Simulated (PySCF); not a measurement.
**Complete the spectrum of C5H7N**

Species: C₅H₇N.
SMILES: `[H]/N=C/[C@]12C[C@H]1C2`

Theory: PySCF, TDDFT B3LYP/def2-SVPD, vertical, gas phase, core orbitals frozen in the response. The structure is a single PBE0-D3(BJ)/def2-SVP conformer in the gas phase; no vibrational or solvent corrections. Torsions of this conformer, `[H]/[N:2]=[CH:3]/[C@:4]12[CH2:5][C@H:6]1[CH2:7]2`: N2–C3–C4–C5 176°.

Orbital energies (eV): HOMO-3 -9.32, HOMO-2 -9.00, HOMO-1 -7.38, HOMO -6.84, LUMO -0.64, LUMO+1 0.52, LUMO+2 1.00.

Lowest singlets, with some entries withheld (?).

```csv
state,E (eV),f,"main configurations (H = HOMO, L = LUMO)"
S1,5.24,0.0036,H-1→L (94%)
S2,5.83,0.303,H→L (90%)
S3,6.47,0.020,H→L+1 (99%)
S4,6.93,0.015,"H-1→L+1 (60%), H→L+2 (26%), H-1→L+2 (9%)"
S5,6.97,0.015,"H→L+2 (68%), H-1→L+1 (24%)"
S6,?,0.0053,H→L+3 (92%)
S7,?,0.015,"H-2→L (66%), H→L+4 (31%)"
S8,?,0.022,"H→L+4 (68%), H-2→L (29%)"
S9,?,0.010,"H-1→L+2 (77%), H-1→L+1 (13%)"
S10,?,0.019,"H-3→L (60%), H-4→L (26%)"
```

Q: Fill in the withheld entries.

A: 
- S6: E = 7.10 eV
- S7: E = 7.24 eV
- S8: E = 7.29 eV
- S9: E = 7.59 eV
- S10: E = 7.66 eV

Q: What is the vertical ionisation energy by ΔSCF at this level?

A: 8.98 eV; −ε(HOMO) is 6.84 eV.

Q: How far apart are S5 and S10, in eV and cm⁻¹?

A: 7.664 − 6.968 = 0.696 eV, or about 5620 cm⁻¹.

Q: Where do the lowest triplets lie (Tamm–Dancoff)?

A: T1 4.21 eV, H→L (90%); T2 4.48 eV, H-1→L (97%); T3 6.13 eV, H-3→L (48%), H-4→L (19%), H→L+5 (8%); T4 6.40 eV, H→L+1 (91%). E(S1) − E(T1) = +1.02 eV.

On one thread, Arm Neoverse V2, no GPU, shared host, this took 79 s wall (grids of density and orbitals included).
